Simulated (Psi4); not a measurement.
# CH4N (methyl amino radical) at U-r2SCAN/def2-SV(P) (sweep point 1)

What is the energy change on altering one bond length of CH4N (methyl amino radical) at U-r2SCAN/def2-SV(P) (sweep point 1)? 

The calculation is run with Psi4 1.11.

### Step 1. The system as given

The species is CH4N (6 atoms), meant as a doublet with charge 0. As SMILES, `C[NH]`. The coordinates come from a PBE0-D4/def2-TZVP relaxation.

Bond lengths: C1–N2 1.430 Å, C1–H3 1.101 Å, C1–H4 1.091 Å, C1–H5 1.101 Å, N2–H6 1.025 Å. Angles: C1–N2–H6 106.9°, N2–C1–H3 111.4°, N2–C1–H4 110.8°, N2–C1–H5 111.7°, H3–C1–H4 108.5°, H3–C1–H5 105.6°, H4–C1–H5 108.6°.

### Step 2. The energy at U-r2SCAN/def2-SV(P) (sweep point 1)

ch4n.inp

```
memory 1600 mb

molecule {
  0 2
  C     -0.068100    -0.273300    -0.237300
  N     -0.284200     0.423100     0.992400
  H     -0.267300     0.373500    -1.106000
  H     -0.712900    -1.151300    -0.303700
  H      0.978900    -0.597100    -0.342200
  H      0.353600     1.225100     0.996700
  symmetry c1
}

set basis def2-SV(P)
set reference uks
set puream true
set scf_type pk
set dft_radial_points 99
set dft_spherical_points 590
set maxiter 150

energy('r2scan')
print_variables()
```

Started as:

```bash
$ psi4 -n 1 ch4n.inp ch4n.out
```

ch4n.out, cut to the lines that bear on the results:

```text
[...]
  Running in c1 symmetry.
[...]
  Nuclear repulsion =   36.269361583998482
[...]
  Multiplicity = 2
[...]
  Nalpha       = 9
  Nbeta        = 8
[...]
    Number of basis functions: 36
[...]
   @UKS iter   1:   -94.85339385481130   -2.63957e-01   1.65434e-02 ADIIS/DIIS
[...]
   @UKS iter   9:   -95.04411701998087   -1.23551e-08   4.41934e-07 DIIS
[...]
   @S^2 Observed:                7.549147254E-01
[...]
    Orbital Energies [Eh]
    ---------------------
    Alpha Occupied:
       1A    -14.176582     2A    -10.062738     3A     -0.840601
       4A     -0.614888     5A     -0.440290     6A     -0.413041
       7A     -0.372935     8A     -0.246303     9A     -0.238343
    Alpha Virtual:
      10A      0.068183    11A      0.112991    12A      0.137521
      13A      0.150881    14A      0.209125    15A      0.462343
      16A      0.467054    17A      0.485467    18A      0.605788
      19A      0.688855    20A      0.694293    21A      0.708347
      22A      0.717101    23A      0.751222    24A      0.794585
      25A      0.918578    26A      1.094786    27A      1.530907
[...]
  @UKS Final Energy:   -95.04411701998087
   => Energetics <=
    Nuclear Repulsion Energy =             36.2693615839984815
    One-Electron Energy =                -199.2321292860340236
    Two-Electron Energy =                  81.6363849036864480
    DFT Exchange-Correlation Energy =     -13.7177342216317815
    Empirical Dispersion Energy =           0.0000000000000000
    VV10 Nonlocal Energy =                  0.0000000000000000
    Total Energy =                        -95.0441170199808738
[...]
 Multipole Moments:
 ------------------------------------------------------------------------------------
     Multipole            Electronic (a.u.)      Nuclear  (a.u.)        Total (a.u.)
 ------------------------------------------------------------------------------------
 L = 1.  Multiply by 2.5417464519 to convert [e a0] to [Debye]
 Dipole X            :         -0.3823334            0.8852400            0.5029066
 Dipole Y            :          0.6046545           -0.4528197            0.1518348
 Dipole Z            :          1.3831283           -1.9943435           -0.6112152
 Magnitude           :                                                    0.8059484
[...]
```

Wall time 12 s (1 thread of Intel Xeon 6975P-C (Granite Rapids), shared host); peak memory 1.1 GiB.

### Step 3. The distorted shape at the same level

ch4n.dat

```
memory 1600 mb

molecule {
  0 2
  C      0.447715     0.429066    -0.184183
  N      0.231615     1.125466     1.045517
  H      0.248515     1.075866    -1.052883
  H     -0.712900    -1.151300    -0.303700
  H      1.494715     0.105266    -0.289083
  H      0.869415     1.927466     1.049817
  symmetry c1
}

set reference uks
set puream true
set scf_type pk
set dft_radial_points 99
set dft_spherical_points 590
set maxiter 150

energy_value, wavefunction = energy('r2scan/def2-SV(P)', return_wfn=True)
print_variables()
```

Started as:

```bash
$ psi4 -i ch4n.dat -o ch4n.out -n 1
```

ch4n.out, cut to the lines that bear on the results:

```text
[...]
  Running in c1 symmetry.
[...]
  Nuclear repulsion =   34.299847500262359
[...]
  Multiplicity = 2
[...]
  Nalpha       = 9
  Nbeta        = 8
[...]
    Number of basis functions: 36
[...]
   @UKS iter   1:   -94.43672857702778   -3.87075e-02   2.19352e-02 ADIIS/DIIS
[...]
   @UKS iter  18:   -94.92748821442686   -2.79932e-07   1.64832e-07 DIIS
[...]
   @S^2 Observed:                8.207621423E-01
[...]
    Orbital Energies [Eh]
    ---------------------
    Alpha Occupied:
       1A    -14.206390     2A    -10.120602     3A     -0.862650
       4A     -0.610226     5A     -0.458149     6A     -0.430737
       7A     -0.317163     8A     -0.260202     9A     -0.232571
    Alpha Virtual:
      10A     -0.074528    11A      0.057222    12A      0.112848
      13A      0.129367    14A      0.202513    15A      0.459006
      16A      0.460697    17A      0.515062    18A      0.564374
      19A      0.588584    20A      0.633774    21A      0.675221
      22A      0.682821    23A      0.735047    24A      0.757011
      25A      0.901129    26A      1.031980    27A      1.526215
[...]
  @UKS Final Energy:   -94.92748821442686
   => Energetics <=
    Nuclear Repulsion Energy =             34.2998475002623593
    One-Electron Energy =                -195.0304491128037796
    Two-Electron Energy =                  79.3367636301890968
    DFT Exchange-Correlation Energy =     -13.5336502320745335
    Empirical Dispersion Energy =           0.0000000000000000
    VV10 Nonlocal Energy =                  0.0000000000000000
    Total Energy =                        -94.9274882144268588
[...]
 Multipole Moments:
 ------------------------------------------------------------------------------------
     Multipole            Electronic (a.u.)      Nuclear  (a.u.)        Total (a.u.)
 ------------------------------------------------------------------------------------
 L = 1.  Multiply by 2.5417464519 to convert [e a0] to [Debye]
 Dipole X            :          0.3087824            0.4665338            0.7753163
 Dipole Y            :          1.6580996           -1.0229563            0.6351434
 Dipole Z            :          1.5961643           -2.0374605           -0.4412962
 Magnitude           :                                                    1.0951095
[...]
```

Run time: 20 s. Hardware: 1 thread of Intel Xeon 6975P-C (Granite Rapids), shared host; peak memory 1.1 GiB.

### Step 4. Summary of results

Level: U-r2SCAN/def2-SV(P) (sweep point 1).

```
                                                         quantity         value
                                        first shape: total energy  -95.04412 Eh
                                       first shape: dipole moment        2.05 D
                  first shape: HOMO energy (highest over α and β)      -6.09 eV
                   first shape: LUMO energy (lowest over α and β)      -2.56 eV
                                                first shape: ⟨S²⟩         0.755
                                    distorted shape: total energy  -94.92749 Eh
                                   distorted shape: dipole moment        2.78 D
              distorted shape: HOMO energy (highest over α and β)      -6.29 eV
               distorted shape: LUMO energy (lowest over α and β)      -3.11 eV
                                            distorted shape: ⟨S²⟩         0.821
energy change with the C1–H4 bond stretched from 1.091 to 1.964 Å      3.174 eV
```

With the C1–H4 bond stretched from 1.091 to 1.964 Å the energy rises by 3.17 eV (73 kcal/mol). The first shape isn't relaxed at this level, so the change isn't measured from a minimum.
